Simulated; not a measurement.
A nudged elastic band was laid between two geometries of BH₄N (6 atoms, charge 0, multiplicity 1).

Method: RKS CAM-B3LYP-D4/def2-SVPD.

* movable images: 5
* climbing image: yes
* spring: 5.0 eV/Å²
* optimiser: quadratic models (default)
* start path: through a guess of the saddle point
* force threshold: 0.03 eV/Å
* iteration limit: 60
* end points: relaxed

Initial state:

```xyz
6
Properties=species:S:1:pos:R:3
B 0.141 0.000 0.081
H 0.187 -0.508 1.171
H 1.107 0.508 -0.424
N -1.060 0.000 -0.612
H -1.909 -0.409 -0.247
H -1.168 0.409 -1.530
```

Final state:

```xyz
6
Properties=species:S:1:pos:R:3
B -2.433 0.512 0.099
H 1.380 -0.618 0.762
H 1.681 -0.055 0.347
N -1.386 0.151 -0.707
H -0.445 0.002 -0.353
H -1.499 0.008 -1.707
```

Q: Which bonds break or form, and what moves?

A: Bonds broken: B1–H2, B1–H3. Bonds formed: H2–H3. BH4N becomes BH2N + H2.

Q: What energy profile does the band end with?

A: The forces met the threshold. The highest image is number 1 of 0 to 6, 4.18 eV above the first end and 0.58 eV above the last; the last end lies 3.60 eV above the first. Neighbouring images differ by up to 4.2 eV, so the band resolves the path poorly. A vibrational analysis at the climbing image gives one clearly imaginary mode, 880i cm⁻¹: a first-order saddle point. The orbitals stay closed-shell, which can raise the energy where a bond breaks towards radicals; this wasn't checked here.

| image | path coordinate (Å) | energy (eV) | B1–H2 (Å) | B1–H3 (Å) | H2–H3 (Å) |
| --- | --- | --- | --- | --- | --- |
| 0 | 0.00 | 0.00 | 1.20 | 1.20 | 2.10 |
| 1 | 1.37 | 4.18 | 1.32 | 1.66 | 0.92 |
| 2 | 2.84 | 3.63 | 2.68 | 3.23 | 0.76 |
| 3 | 4.30 | 3.63 | 3.04 | 3.74 | 0.76 |
| 4 | 5.76 | 3.63 | 3.07 | 3.78 | 0.76 |
| 5 | 7.22 | 3.62 | 3.20 | 3.76 | 0.76 |
| 6 | 8.69 | 3.60 | 4.03 | 4.16 | 0.76 |

Q: What is the geometry of the highest image?

A: 
```xyz
6
Properties=species:S:1:pos:R:3
B -0.385 -0.322 0.523
H 0.894 -0.053 0.687
H 0.980 0.333 -0.148
N -1.160 -0.044 -0.594
H -2.134 -0.316 -0.567
H -0.897 0.402 -1.461
```

Run time: 59 s on 2 threads of AMD EPYC 9R45 96-Core Processor (Zen 5), with other jobs on the host, peak memory 0.17 GiB.
